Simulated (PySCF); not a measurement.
Compound: C₄H₅F₂ (doublet state).
Z-matrix (Å and degrees, GFN2-xTB geometry), rows numbered from 1:
```
F 
C   1  1.3795
F   2  1.3563  1  105.35
C   2  1.4690  1  112.01  3   121.68
C   4  1.4626  2  131.62  1    28.58
C   4  1.4646  2  132.22  1   -60.01
H   2  1.1034  1  106.35  3  -114.17
H   5  1.0841  4  118.77  6   109.75
H   5  1.0812  4  118.70  6  -105.87
H   6  1.0810  4  118.82  5   105.92
H   6  1.0843  4  118.60  5  -109.89
```

The hyperfine couplings belong to this conformer and change with its torsions.

As a line formula: `FC(F)[C]1CC1` [radical].

Theory: UKS B3LYP, pcH-1 on C F H, non-relativistic, mean-field spin-orbit, GIAO in PySCF 2.14.0. Isolated species at its GFN2-xTB geometry (one conformer only). The geometry wasn't refined by DFT: couplings that depend on bond lengths, twists or pyramidal angles can differ widely from those at the functional's own minimum. No stability test was run, so a lower SCF solution isn't excluded.

Q: Give the principal g shifts and their parts.

A: 
```csv
Δg (ppm),1,2,3
relativistic mass correction,-163,-163,-163
gauge correction,11,36,24
orbital Zeeman/spin–orbit,46,508,780
total,-105,381,641
```

So g = 2.00221, 2.00270, 2.00296 and g_iso = 2.00262; the tensor is rhombic: the two nearest values differ by 35 % of g3 − g1. Axes: g3 points within 9° of the C2–C4 bond.

Q: What effective moment and Curie constant follow for a powder?

A: With the mean of g² = 4.0105 and S(S+1) = 0.75: μ_eff = √(⟨g²⟩S(S+1)) = 1.734 μB and χT = 0.12505·⟨g²⟩·S(S+1) = 0.376 cm³ K/mol (cgs; spin-Hamiltonian part alone).

Q: Average each term over the three axes. Which is largest in size?

A: The orbital-Zeeman/spin–orbit term 445, the mass correction -163 and the gauge correction 24 ppm, for a total of 306 ppm. The orbital-Zeeman/spin–orbit term is the largest in size. The mass correction is the same along every axis, so the anisotropy comes from the other two: their spans along these axes are 25 (gauge) and 734 ppm (orbital Zeeman/spin–orbit).

Q: At 9.714 GHz, how far is the centre of the isotropic spectrum from where a free electron (g = 2.002319) resonates?

A: B = hν/(g μB) with μB/h = 13.99624 MHz/mT gives 346.62 mT for the free electron and 346.57 mT at g_iso, 0.05 mT lower.

Q: In a frozen sample, at which fields do the three g values resonate at 9.5, 34, 94 and 263 GHz (hyperfine left aside), and which band first spreads them over more than twice a line width of 0.5 mT?

A: 
```tsv
band	GHz	B(g3) mT	B(g2) mT	B(g1) mT	spread mT
X	9.5	338.88	338.92	339.00	0.13
Q	34.0	1212.82	1212.97	1213.27	0.45
W	94.0	3353.08	3353.52	3354.33	1.25
J	263.0	9381.49	9382.71	9384.99	3.50
```

The spread grows in proportion to the frequency. W band is the first where it exceeds 1.0 mT.

The largest Mulliken spin population is on C4 (+0.93). The angles at C4 add up to 326.5°, so it is pyramidal.

The HOMO–LUMO gaps are 7.96 eV among the α and 6.04 eV among the β orbitals.

The PySCF run behind this (11 atoms in its input) took 58 s on one thread of Intel Xeon at 2.5 GHz, with a peak memory of 0.79 GiB. The host was shared with other jobs.
